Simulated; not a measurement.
Input:

Input:
```yaml
crystal:
  periodic: [false, false, false]
  atoms:
    - {symbol: O, position_ang: [0.05728725, 0.81312084, -0.03996413]}
    - {symbol: O, position_ang: [0.04221979, -0.70897730, -0.01520246]}
    - {symbol: H, position_ang: [-0.79605634, -0.83314830, 0.44133267]}
basis:
  gaussian:
    orbitals: cc-pVDZ
total_charge: -1
magnetization: {spin_polarized: false}
correlation: {method: ccsdt, electrons: outside_noble_gas}
```

Q: What final total energy does it print?

A: -150.53518 Eh (CCSDT/cc-pVDZ). The basis has 33 functions.

It need not be the lowest isomer of its formula. Whether it binds its extra electron was not tested at this geometry.
